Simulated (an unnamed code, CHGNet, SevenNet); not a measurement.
C axis length (Å) of solids drawn from the class of elemental solids other than molecular ones, from the machine-learned potential CHGNet 0.3.0 (trained on PBE and PBE+U data); the machine-learned potential CHGNet-r²SCAN (trained on r²SCAN data); the machine-learned potential SevenNet-0 (trained on PBE and PBE+U data); the machine-learned potential SevenNet-l3i5 (trained on PBE and PBE+U data); PBE (unnamed code, PAW); PBEsol (PAW; the unnamed code); r²SCAN in the unnamed code (plane waves, PAW).

| solid | CHGNet 0.3.0 | CHGNet-r²SCAN | SevenNet-0 | SevenNet-l3i5 | PBE | PBEsol | r²SCAN |
|---|---|---|---|---|---|---|---|
| hcp Y | 5.870 | 5.912 | 5.848 | 5.712 | 5.681 | 5.590 | [?] |
| hcp Tc | 4.402 | 4.367 | 4.407 | 4.424 | 4.403 | 4.359 | [?] |
| hcp Os | 4.314 | 4.305 | 4.353 | 4.342 | 4.346 | 4.308 | 4.317 |
| hcp Be | 3.672 | 3.622 | 3.615 | 3.614 | 3.562 | 3.553 | 3.564 |
| hcp Hf | 5.162 | 5.175 | 5.131 | 5.067 | 5.068 | 5.001 | 5.044 |
| hcp Mg | 5.133 | 5.145 | 5.210 | 5.171 | 5.187 | 5.153 | 5.152 |
| hcp Co | 4.039 | 4.023 | 4.013 | 4.001 | 4.032 | 3.969 | 4.019 |
| hcp Lu | 5.651 | 5.451 | 5.600 | 5.502 | 5.463 | 5.351 | 5.454 |
| hcp Cd | 5.523 | 5.629 | 5.751 | 5.767 | 5.800 | 5.578 | 5.767 |
| hcp Tl | 5.763 | 5.662 | 5.783 | 5.755 | 5.646 | 5.507 | 5.570 |

Some entries are withheld; supply them.


- hcp Y, r²SCAN: 5.699
- hcp Tc, r²SCAN: 4.382

The levels part most in proportion for hcp Y (5.590 to 5.912 Å) and least for hcp Os (4.305 to 4.353 Å).

The unnamed code's runs of these crystals have no spin polarisation, but for hcp Co. A magnetic state wasn't tried for hcp Y with meta-GGA or hybrid levels, which favour moments.

Density-functional runs with spin start from parallel moments for hcp Co.

Caveats: PBE makes the cell of hcp Tl over a tenth larger in volume than the published one, an overestimate known of this functional for thallium. The unnamed code's density-functional and Hartree–Fock values are scalar-relativistic unless marked +SOC, with PAW data made under PBE.

Machine-learned potentials (CHGNet 0.3.0, CHGNet-r²SCAN, SevenNet-0, SevenNet-l3i5) are trained on DFT data: a solid inside that data is no test of them.
